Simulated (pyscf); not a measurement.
This saddle point was located with ωB97X-D3(BJ)/def2-SVP in PySCF.

```
Ta
F 1 2.0920
H 2 1.1923 1 87.15
Cl 3 1.5257 2 143.23 1 -0.18
Cl 1 2.2577 2 157.30 3 -0.05
Cl 1 2.2628 2 98.70 3 -179.99
Cl 1 2.3091 2 84.14 3 87.48
Cl 1 2.3095 2 84.12 3 -87.38
```

Surface: singlet, charge 0. Lowest wavenumbers (cm⁻¹): 704i, 50, 103, 117, 142.

Name the species on either side of this saddle.

Cl–Ta(Cl)(Cl)(Cl)–Cl + HF <-> HCl + F–Ta(Cl)(Cl)(Cl)–Cl, a four-centre exchange read from left to right: Cl–Ta, F–H broken and Cl–H, F–Ta formed. At ωB97M-D3(BJ)/def2-TZVP it lies +2.3 kJ/mol from the left side and +39.3 kJ/mol from the right (each side as separated species at their lowest minima found). On the reactant side the descent ends in an adduct with a F–Ta contact, 36.0 kJ/mol under the separated species and 35.9 kJ/mol under the saddle at ωB97X-D3(BJ)/def2-TZVP. On the product side the descent ends in an adduct with a Cl–Ta contact, 32.7 kJ/mol under the separated species and 51.8 kJ/mol under the saddle at ωB97X-D3(BJ)/def2-TZVP. What is counted as formed (F–Ta) is already present as a longer contact in the reactant adduct; forming that adduct is a step of its own. What is counted as broken (Cl–Ta) persists as a longer contact in the product adduct; parting that adduct is a step of its own. One saddle was located; it need not be the lowest between these sides. Elements past Kr carry the def2 core potentials, without spin-orbit coupling.
